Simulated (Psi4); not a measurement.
# SiH3O (SMILES O[SiH2]) at UPBE/def2-SVP (sweep point 6)

Aim: the vertical ionisation energy of SiH3O at UPBE/def2-SVP (sweep point 6), from 2 runs. 

Program for the calculation: Psi4 1.11.

4 further runs of the same task are left out: 4 set aside as unsound or not needed.

### 1 The structure to begin with

SiH3O has 5 atoms, charge 0, and is taken as a doublet. As SMILES, `O[SiH2]`. The coordinates come from a GFN2-xTB relaxation. This is one conformer, not always the lowest.

Bond lengths: O1–Si2 1.639 Å, O1–H3 0.952 Å, Si2–H4 1.458 Å, Si2–H5 1.448 Å. Angles: O1–Si2–H4 110.9°, O1–Si2–H5 101.7°, Si2–O1–H3 122.7°, H4–Si2–H5 117.6°.

### 2 A single-point energy at UPBE/def2-SVP (sweep point 6)

h3osi.in

```
memory 1600 MB

molecule geom {
  0 2
  O      0.557310    -0.433760     0.798460
  Si     0.001930     0.341950    -0.533940
  H      0.725690    -1.370660     0.814800
  H     -1.244820    -0.253580    -1.000760
  H     -0.040110     1.716040    -0.078560
  symmetry c1
}

set basis def2-SVP
set reference uks
set puream true
set scf_type pk
set dft_radial_points 99
set dft_spherical_points 590
set maxiter 150

result, w = energy('pbe', return_wfn=True)
print_variables()
```

The run is started by

```sh
$ psi4 -i h3osi.in -o h3osi.out -n 1
```

h3osi.out:

```text
[...]
  Running in c1 symmetry.
[...]
  Nuclear repulsion =   58.013667488630723
[...]
  Multiplicity = 2
[...]
  Nalpha       = 13
  Nbeta        = 12
[...]
    Number of basis functions: 47
[...]
   @UKS iter   1:  -365.90135793143730   -1.14408e-01   1.49425e-02 ADIIS/DIIS
[...]
   @UKS iter   9:  -366.10103697494577   -3.46284e-09   3.86076e-07 DIIS
[...]
   @S^2 Observed:                7.512214583E-01
[...]
    Orbital Energies [Eh]
    ---------------------
    Alpha Occupied:
       1A    -65.412264     2A    -18.763287     3A     -5.067688
       4A     -3.484208     5A     -3.482696     6A     -3.479722
       7A     -0.910211     8A     -0.520799     9A     -0.410488
      10A     -0.339608    11A     -0.318329    12A     -0.278343
      13A     -0.159721
    Alpha Virtual:
      14A     -0.012332    15A      0.049118    16A      0.065871
      17A      0.086027    18A      0.155560    19A      0.280518
      20A      0.331023    21A      0.370833    22A      0.412768
      23A      0.423607    24A      0.468272    25A      0.482254
[...]
  @UKS Final Energy:  -366.10103697494577
   => Energetics <=
    Nuclear Repulsion Energy =             58.0136674886307233
    One-Electron Energy =                -621.6147262997919825
    Two-Electron Energy =                 227.8994273524015739
    DFT Exchange-Correlation Energy =     -30.3994055161860928
    Empirical Dispersion Energy =           0.0000000000000000
    VV10 Nonlocal Energy =                  0.0000000000000000
    Total Energy =                       -366.1010369749457709
[...]
 Multipole Moments:
 ------------------------------------------------------------------------------------
     Multipole            Electronic (a.u.)      Nuclear  (a.u.)        Total (a.u.)
 ------------------------------------------------------------------------------------
 L = 1.  Multiply by 2.5417464519 to convert [e a0] to [Debye]
 Dipole X            :          1.0245272           -1.0292716           -0.0047444
 Dipole Y            :         -0.4443243           -0.0729633           -0.5172876
 Dipole Z            :          0.0243007           -0.1087869           -0.0844862
 Magnitude           :                                                    0.5241630
[...]
```

Wall time 20 s (1 thread of AMD EPYC, shared host); peak memory 0.57 GiB.

### 3 The singlet cation, same level

calc.inp

```
memory 1600 MB

molecule geom {
  1 1
  O      0.557310    -0.433760     0.798460
  Si     0.001930     0.341950    -0.533940
  H      0.725690    -1.370660     0.814800
  H     -1.244820    -0.253580    -1.000760
  H     -0.040110     1.716040    -0.078560
  symmetry c1
}

set basis def2-SVP
set puream true
set scf_type pk
set dft_radial_points 99
set dft_spherical_points 590

e, wfn = energy("pbe", return_wfn=True)
print_variables()
```

The run is started by

```sh
$ psi4 -i calc.inp -o calc.out -n 1
```

calc.out:

```text
[...]
  Running in c1 symmetry.
[...]
  Nuclear repulsion =   58.013667488630723
[...]
  Multiplicity = 1
[...]
  Nalpha       = 12
  Nbeta        = 12
[...]
    Number of basis functions: 47
[...]
   @RKS iter   1:  -365.62384963809677    1.63100e-01   1.41341e-02 ADIIS/DIIS
[...]
   @RKS iter   9:  -365.80937846264527   -6.32616e-09   3.08004e-07 DIIS
[...]
    Orbital Energies [Eh]
    ---------------------
    Doubly Occupied:
       1A    -65.740096     2A    -19.047658     3A     -5.391244
       4A     -3.811633     5A     -3.804578     6A     -3.800520
       7A     -1.180530     8A     -0.790427     9A     -0.680153
      10A     -0.605457    11A     -0.586408    12A     -0.542755
[...]
  @RKS Final Energy:  -365.80937846264527
   => Energetics <=
    Nuclear Repulsion Energy =             58.0136674886307233
    One-Electron Energy =                -614.3140223515009666
    Two-Electron Energy =                 220.5715891400970179
    DFT Exchange-Correlation Energy =     -30.0806127398720484
    Empirical Dispersion Energy =           0.0000000000000000
    VV10 Nonlocal Energy =                  0.0000000000000000
    Total Energy =                       -365.8093784626452702
[...]
 Multipole Moments:
 ------------------------------------------------------------------------------------
     Multipole            Electronic (a.u.)      Nuclear  (a.u.)        Total (a.u.)
 ------------------------------------------------------------------------------------
 L = 1.  Multiply by 2.5417464519 to convert [e a0] to [Debye]
 Dipole X            :          0.9316723           -1.0292716           -0.0975992
 Dipole Y            :         -0.1392829           -0.0729633           -0.2122462
 Dipole Z            :         -0.9395877           -0.1087869           -1.0483746
 Magnitude           :                                                    1.0740872
[...]
```

It took 13 s on 1 thread of AMD EPYC, shared host; peak memory 0.57 GiB.

### 4 Outcome

Level: UPBE/def2-SVP (sweep point 6).

| quantity | value |
| --- | --- |
| doublet SiH3O: total energy | -366.10104 Eh |
| doublet SiH3O: dipole moment | 1.33 D |
| doublet SiH3O: HOMO energy (highest over α and β) | -4.35 eV |
| doublet SiH3O: LUMO energy (lowest over α and β) | -2.66 eV |
| doublet SiH3O: ⟨S²⟩ | 0.751 |
| singlet cation: total energy | -365.80938 Eh |
| singlet cation: HOMO energy | -14.77 eV |
| singlet cation: LUMO energy | -11.37 eV |
| singlet cation: HOMO–LUMO gap | 3.40 eV |
| vertical ionisation energy (to the singlet cation) | 7.936 eV |

What this shows: The vertical ionisation energy comes to 7.94 eV (766 kJ/mol). Only the singlet of the ionised species was computed; a triplet could lie lower.
